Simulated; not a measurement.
# What a trial cell of ScI2 relaxes into

Theory: DFT PBE, scalar-relativistic, plane waves, PAW. Cutoff 420 eV, Γ-centred k mesh, Gaussian smearing, no spin polarisation in the final step.

The start puts ScI2 on the Cu2Sb structure type (P4/nmm, No. 129), with Sc in place of Sb, I in place of Cu, at a guessed volume.

```xyz
6
Lattice="5.1404 0.0000 0.0000 0.0000 5.1404 0.0000 0.0000 0.0000 7.8432" Properties=species:S:1:pos:R:3 pbc="T T T"
Sc    0.0000    2.5702    5.4902
Sc    2.5702    0.0000    2.3530
I     0.0000    0.0000    0.0000
I     2.5702    2.5702    0.0000
I     0.0000    2.5702    2.1177
I     2.5702    0.0000    5.7255
```

Cell and atoms relax at zero pressure; the relaxation can't lower the symmetry of the start. After a coarse first stage the cell is made exact in the group found at 0.06 Å.

The zero of energy is the elements' standard structures at the same level; no fitted shifts are applied.

**Question.** Which crystal results?

**Answer.** It ends in P4/mmm (No. 123). Conventional cell: a = 4.239 Å, c = 5.710 Å. Sc is coordinated by 6 I at 2.86–3.00 Å; I on Wyckoff site a (1 atom of the primitive cell) is coordinated by 4 Sc at 3.00 Å; I on Wyckoff site d (1 atom of the primitive cell) has 2 Sc at 2.86 Å.

Space group P4/mmm (No. 123). a = 4.239 Å, b = 4.239 Å, c = 5.710 Å, α = 90.00°, β = 90.00°, γ = 90.00°
| atom | site | symmetry | x | y | z |
| --- | --- | --- | --- | --- | --- |
| Sc | 1c | 4/mmm | 0.5000 | 0.5000 | 0.0000 |
| I | 1a | 4/mmm | 0.0000 | 0.0000 | 0.0000 |
| I | 1d | 4/mmm | 0.5000 | 0.5000 | 0.5000 |

**Question.** What are its volume, energy, density and gap?

**Answer.** The volume per atom is 34.20 Å³, the density is 4.84 g/cm³ and the energy over the elements is -0.91 eV/atom. The gap on the 12×12×8 mesh is 0 eV (a metal).

The final run used a 12×12×8 mesh on its 3-atom cell and 0.10 eV smearing. The k mesh leaves about 4 meV/atom of noise in metals. Spin–orbit coupling is left out. A structure relaxed within its symmetry needn't be a true minimum. The steps took roughly 5 core-minutes in all.